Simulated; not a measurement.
## Volume per atom (Å³)

A. W (bcc, Im-3m)
B. Os (hcp, P6₃/mmc)
C. Au (fcc, Fm-3m)

Plane-wave PAW calculations with the program, its PAW set soft_1. Each column's cells are at rest at that level. Cells are local rest points, mostly with their start's symmetry.

| system | PBE | r2SCAN (own geometry) |
|---|---|---|
| A | 16.14 | 15.92 |
| B | 14.28 | … |
| C | 17.98 | … |

Task: What belongs in the gaps?

Result: 
- B, r2SCAN (own geometry): 14.03
- C, r2SCAN (own geometry): 17.54
